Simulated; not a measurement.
Born–Oppenheimer molecular dynamics of CH₆OSi (9 atoms, charge 0, multiplicity 1). It starts at the highest image of a converged band. Of that band: Neighbouring images differ by up to 1.4 eV, so the band resolves the path poorly. A vibrational analysis at the climbing image gives one clearly imaginary mode, 1342i cm⁻¹: a first-order saddle point.

Level of theory: RKS B3LYP-D4/6-31G*.

```
ensemble                      : NVE (velocity Verlet)
time step                     : 0.5 fs
steps asked                   : 200
starting velocities drawn for : 300 K
seed                          : 4480
```

First frame:

```xyz
9
Properties=species:S:1:pos:R:3
Si -0.489 -0.046 0.457
H 0.781 0.026 1.308
H 1.230 0.320 0.288
C -0.827 1.523 -0.551
H -1.905 1.702 -0.598
H -0.361 2.385 -0.060
H -0.443 1.450 -1.572
O -0.586 -1.385 -0.558
H -0.902 -2.173 -0.095
```

**Question.** How far do the bonds stretch over the last three quarters of this one trajectory? (Pairs bonded in most of those frames.)

**Answer.** 
```tsv
bond	mean (Å)	spread (Å)	shortest	longest
Si1–C4	1.930	0.035	1.86	1.97
Si1–O8	1.688	0.013	1.67	1.71
H2–H3	0.760	0.072	0.65	0.86
C4–H5	1.106	0.023	1.07	1.15
C4–H6	1.101	0.027	1.06	1.14
C4–H7	1.100	0.027	1.05	1.14
O8–H9	0.973	0.021	0.94	1.01
```

Mean temperature of the second half: 1299 K. The conserved energy stayed within 0.68 meV per atom of its start (net change -0.14 meV per atom), so the integration is sound. The kinetic energy rose, since the run started high on the potential surface and went downhill. It ends in pieces (CH4OSi + H2), so much of that is their flight and rotation, not heat. A run of 0.1 ps of so small a system gives no equilibrium averages. The orbitals stay closed-shell, which can raise the energy where a bond breaks towards radicals; this wasn't checked here.

The run took 5.3 min on 1 thread of AMD EPYC 7R43 64-Core Processor (Zen 3), with other jobs on the host, peak memory 0.13 GiB.
